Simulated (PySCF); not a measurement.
Gas-phase reaction: 2 C₂H₃Cl + C₅H₆ (cyclopentadiene) → 2 Cl + 3 C₃H₄ (allene)

Computed with PySCF and rigid-rotor harmonic-oscillator thermochemistry at 1 bar. † marks an energy on the PBE0/def2-TZVP geometry and frequencies; other levels use their own. 6-31G* has spherical d functions here. Open shells (unrestricted): Cl (multiplicity 2); the rest are closed-shell singlets. Spin-orbit splitting is ignored; it lowers the true energy and changes the entropy of Cl. B3LYP is the form with VWN-RPA correlation.

PBE/def2-SVP gives ΔH°(298 K) = 648 kJ.

Problem. What do LDA/def2-TZVP†, B3LYP/6-31G*, PBE0/def2-TZVP give?

Solution. LDA/def2-TZVP†: 778 kJ; B3LYP/6-31G*: 577 kJ; PBE0/def2-TZVP: 642 kJ. For scale, ΔH°(298 K) is 648 kJ at this level, 632 kJ at ωB97M-V/def2-TZVP†, and runs from 434 to 778 kJ over the 19 levels computed († marks an energy on the PBE0/def2-TZVP geometry).
